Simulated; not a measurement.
Relaxing Nb3As

The calculation used an electronic-structure code, DFT PBE, scalar-relativistic, plane waves, PAW. Cutoff 420 eV, Γ-centred k mesh, Gaussian smearing, no spin polarisation in the final step.

The start puts Nb3As on the A15 structure type (Pm-3n, No. 223), with As in place of Si, Nb in place of Cr, at a guessed volume.

```xyz
8
Lattice="5.2141 0.0000 0.0000 0.0000 5.2141 0.0000 0.0000 0.0000 5.2141" Properties=species:S:1:pos:R:3 pbc="T T T"
Nb    0.0000    2.6070    1.3035
Nb    0.0000    2.6070    3.9105
Nb    1.3035    0.0000    2.6070
Nb    3.9105    0.0000    2.6070
Nb    2.6070    3.9105    0.0000
Nb    2.6070    1.3035    0.0000
As    0.0000    0.0000    0.0000
As    2.6070    2.6070    2.6070
```

Cell and atoms relax at zero pressure; the relaxation can't lower the symmetry of the start. After a coarse first stage the cell is made exact in the group found at 0.06 Å.

Formation energies are uncorrected and refer to the elements' standard structures at the same level.

(1) Which crystal results?

(2) What are its volume, energy, density and gap?

Results:

(1) It keeps Pm-3n (No. 223). The result has the A15 structure. Conventional cell: a = 5.141 Å. Nb is coordinated by 2 Nb at 2.57 Å, 4 As at 2.87 Å and 8 Nb at 3.15 Å; around As lie 12 Nb at 2.87 Å.

```
Nb As
1.0
     5.14062    0.00000    0.00000
     0.00000    5.14062    0.00000
     0.00000    0.00000    5.14062
Nb As
6 2
Direct
  0.00000 0.50000 0.25000
  0.00000 0.50000 0.75000
  0.25000 0.00000 0.50000
  0.75000 0.00000 0.50000
  0.50000 0.75000 0.00000
  0.50000 0.25000 0.00000
  0.00000 0.00000 0.00000
  0.50000 0.50000 0.50000
```

(2) The volume per atom is 16.98 Å³, the density is 8.65 g/cm³ and the energy over the elements is -0.36 eV/atom. The gap on the 8×8×8 mesh is 0 eV (a metal).

The final run used a 8×8×8 mesh on its 8-atom cell and 0.10 eV smearing. For metals, differences of a few meV/atom aren't resolved. A later test with randomly moved atoms came back to it. The steps took roughly 110 core-seconds in all.

Cost: 5 runs of about 9.5 core-minutes in all, on Intel Xeon Platinum 8375C (Ice Lake) (shared hosts).